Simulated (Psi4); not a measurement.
**MP3/6-311+G(d,p) run of SF4 (sulfur tetrafluoride)**

What is the energy change on altering one bond length of SF4 (sulfur tetrafluoride) at MP3/6-311+G**? 

The calculation is run with Psi4 1.11.

## Step 1: The system as given

SF4: 5 atoms, total charge 0, spin state singlet. SMILES: `FS(F)(F)F`. The coordinates come from a PBE0-D4/def2-TZVP relaxation.

Bond lengths: F1–S2 1.553 Å, S2–F3 1.649 Å, S2–F4 1.649 Å, S2–F5 1.553 Å. Angles: F1–S2–F3 87.6°, F1–S2–F4 87.6°, F1–S2–F5 101.3°, F3–S2–F4 172.5°, F3–S2–F5 87.6°, F4–S2–F5 87.6°.

## Step 2: The energy at MP3/6-311+G(d,p)

The input, input.json:

```json
{
  "schema_name": "qcschema_input",
  "schema_version": 1,
  "molecule": {
    "schema_name": "qcschema_molecule",
    "schema_version": 2,
    "symbols": ["F", "S", "F", "F", "F"],
    "geometry": [-1.0605143, -0.43085756, 2.2162708, 0.12094247, -0.67538812, -0.45920345, 2.90394214, -0.87305347, 0.92861142, -2.72139459, -0.14607583, -1.62176296, 0.75702429, 2.125186, -1.06410478],
    "molecular_charge": 0,
    "molecular_multiplicity": 1,
    "fix_symmetry": "c1"
  },
  "driver": "energy",
  "model": {
    "method": "mp3",
    "basis": "6-311+G**"
  },
  "keywords": {
    "reference": "rhf",
    "puream": true,
    "e_convergence": 1e-09,
    "d_convergence": 1e-08,
    "scf_type": "pk",
    "num_frozen_docc": 9,
    "mp_type": "conv"
  }
}
```

Started as:

```console
$ psi4 --qcschema input.json -n 1 --memory 1600MB
```

stdout:

```text
[...]
  Running in c1 symmetry.
[...]
  Nuclear repulsion =  298.719038884987754
[...]
  Multiplicity = 1
[...]
  Nalpha       = 26
  Nbeta        = 26
[...]
    Number of basis functions: 118
[...]
   @RHF iter   1:  -795.09205122169305   -3.20973e-02   5.83946e-03 ADIIS/DIIS
[...]
   @RHF iter  11:  -795.26330807046281   -2.37605e-11   8.92062e-09 DIIS
[...]
    Orbital Energies [Eh]
    ---------------------
    Doubly Occupied:
       1A    -92.324388     2A    -26.413789     3A    -26.413775
       4A    -26.322710     5A    -26.322685     6A     -9.295083
       7A     -6.975537     8A     -6.975292     9A     -6.972015
      10A     -1.789277    11A     -1.717524    12A     -1.633441
      13A     -1.616802    14A     -1.081470    15A     -0.873903
      16A     -0.869765    17A     -0.853707    18A     -0.799259
      19A     -0.743933    20A     -0.741115    21A     -0.741062
      22A     -0.672592    23A     -0.672360    24A     -0.664321
      25A     -0.658359    26A     -0.521816
[...]
  @RHF Final Energy:  -795.26330807046281
   => Energetics <=
    Nuclear Repulsion Energy =            298.7190388849877536
    One-Electron Energy =               -1698.6327357776799545
    Two-Electron Energy =                 604.6503888222295018
    Total Energy =                       -795.2633080704628128
[...]
 Multipole Moments:
 ------------------------------------------------------------------------------------
     Multipole            Electronic (a.u.)      Nuclear  (a.u.)        Total (a.u.)
 ------------------------------------------------------------------------------------
 L = 1.  Multiply by 2.5417464519 to convert [e a0] to [Debye]
 Dipole X            :         -0.0255973            0.0908802            0.0652830
 Dipole Y            :          0.1435628           -0.5074810           -0.3639182
 Dipole Z            :          0.0977201           -0.3450325           -0.2473124
 Magnitude           :                                                    0.4448165
[...]
	SCS-MP2 Total Energy (a.u.)        :  -796.21800323773471
	SOS-MP2 Total Energy (a.u.)        :  -796.19900121878186
[...]
	SOS-PI-MP2 Total Energy (a.u.)     :  -796.27097761480638
[...]
	MP2 Total Energy (a.u.)            :  -796.25600727564063
[...]
	SCS-MP3 Total Energy (a.u.)        :  -796.21318301843428
[...]
	MP3 Total Energy (a.u.)            :  -796.23672639843903
[...]
```

The result, in JSON:

```text
{
 "driver": "energy",
 "model": {
  "method": "mp3",
  "basis": "6-311+G**"
 },
 "success": true,
 "return_result": -796.236726398439,
 "properties": {
  "calcinfo_nbasis": 118,
  "calcinfo_nmo": 118,
  "calcinfo_nalpha": 26,
  "calcinfo_nbeta": 26,
  "calcinfo_natom": 5,
  "nuclear_repulsion_energy": 298.71903888498775,
  "return_energy": -796.236726398439,
  "scf_one_electron_energy": -1698.63273577768,
  "scf_two_electron_energy": 604.6503888222295,
  "scf_dipole_moment": [0.06528296221906826, -0.3639181722404595, -0.24731240706770125],
  "scf_total_energy": -795.2633080704628,
  "scf_iterations": 11,
  "mp2_same_spin_correlation_energy": -0.2729352449323919,
  "mp2_opposite_spin_correlation_energy": -0.7197639602453905,
  "mp2_singles_energy": 0.0,
  "mp2_doubles_energy": -0.9926992051777823,
  "mp2_correlation_energy": -0.9926992051778143,
  "mp2_total_energy": -796.2560072756406
 }
}
```

Run time: 63 s. Hardware: 1 thread of AMD EPYC, shared host; peak memory 1.4 GiB.

## Step 3: The distorted shape at the same level

The input, job.in:

```
memory 1600 MB

molecule molecule1 {
  0 1
  F
  S 1 r2
  F 2 r3 1 a3
  F 2 r4 1 a4 3 d4
  F 2 r5 1 a5 4 d5

  r2 = 1.553097
  r3 = 1.648978
  a3 = 87.63915
  r4 = 1.649013
  a4 = 87.63669
  d4 = -174.22869
  r5 = 1.7861
  a5 = 101.2813
  d5 = 87.11249
  symmetry c1
}

set {
  puream true
  e_convergence 1e-09
  d_convergence 1e-08
  scf_type pk
  num_frozen_docc 9
  mp_type conv
}

energy('mp3/6-311+G**')
```

Started as:

```console
$ psi4 -i job.in -o job.out -n 1
```

job.out:

```text
[...]
  Running in c1 symmetry.
[...]
  Nuclear repulsion =  288.410437047574021
[...]
  Multiplicity = 1
[...]
  Nalpha       = 26
  Nbeta        = 26
[...]
    Number of basis functions: 118
[...]
   @RHF iter   1:  -795.03866688462847   -3.68088e-01   6.01250e-03 ADIIS/DIIS
[...]
   @RHF iter  14:  -795.23292330305048   -2.72848e-12   5.67443e-09 DIIS
[...]
    Orbital Energies [Eh]
    ---------------------
    Doubly Occupied:
       1A    -92.340627     2A    -26.429450     3A    -26.371533
       4A    -26.338222     5A    -26.338197     6A     -9.308952
       7A     -6.989373     8A     -6.988227     9A     -6.985346
      10A     -1.774391    11A     -1.653546    12A     -1.643730
      13A     -1.609706    14A     -1.083557    15A     -0.864058
      16A     -0.846610    17A     -0.835290    18A     -0.776638
      19A     -0.734403    20A     -0.730195    21A     -0.703440
      22A     -0.682469    23A     -0.674292    24A     -0.663252
      25A     -0.652407    26A     -0.535379
[...]
  @RHF Final Energy:  -795.23292330305048
   => Energetics <=
    Nuclear Repulsion Energy =            288.4104370475740211
    One-Electron Energy =               -1678.1801412491240626
    Two-Electron Energy =                 594.5367808984995008
    Total Energy =                       -795.2329233030504838
[...]
 Multipole Moments:
 ------------------------------------------------------------------------------------
     Multipole            Electronic (a.u.)      Nuclear  (a.u.)        Total (a.u.)
 ------------------------------------------------------------------------------------
 L = 1.  Multiply by 2.5417464519 to convert [e a0] to [Debye]
 Dipole X            :          0.1950142            0.5438764            0.7388906
 Dipole Y            :          0.0096851            0.0273898            0.0370749
 Dipole Z            :         -0.2190838            0.3804514            0.1613676
 Magnitude           :                                                    0.7572142
[...]
	SCS-MP2 Total Energy (a.u.)        :  -796.20490929427581
	SOS-MP2 Total Energy (a.u.)        :  -796.18607413213135
[...]
	SOS-PI-MP2 Total Energy (a.u.)     :  -796.25939342667607
[...]
	MP2 Total Energy (a.u.)            :  -796.24257961856472
[...]
	SCS-MP3 Total Energy (a.u.)        :  -796.19887619460906
[...]
	MP3 Total Energy (a.u.)            :  -796.21844721989783
[...]
```

Run time: 62 s. Hardware: 1 thread of AMD EPYC, shared host; peak memory 1.4 GiB.

## Step 4: Outcome

At MP3/6-311+G**, 9 core orbitals frozen:

```
                                                         quantity          value
                                        first shape: total energy  -796.23673 Eh
                 first shape: HOMO energy (Hartree–Fock orbitals)      -14.20 eV
                 first shape: LUMO energy (Hartree–Fock orbitals)        1.27 eV
               first shape: HOMO–LUMO gap (Hartree–Fock orbitals)       15.47 eV
         first shape: correlation energy (9 core orbitals frozen)     -973.4 mEh
                                    distorted shape: total energy  -796.21845 Eh
             distorted shape: HOMO energy (Hartree–Fock orbitals)      -14.57 eV
             distorted shape: LUMO energy (Hartree–Fock orbitals)        0.09 eV
           distorted shape: HOMO–LUMO gap (Hartree–Fock orbitals)       14.65 eV
     distorted shape: correlation energy (9 core orbitals frozen)     -985.5 mEh
energy change with the S2–F5 bond stretched from 1.553 to 1.786 Å       0.497 eV
```

**Reading.** With the S2–F5 bond stretched from 1.553 to 1.786 Å the energy rises by 0.50 eV (48.0 kJ/mol). The first shape isn't relaxed at this level, so the change isn't measured from a minimum.
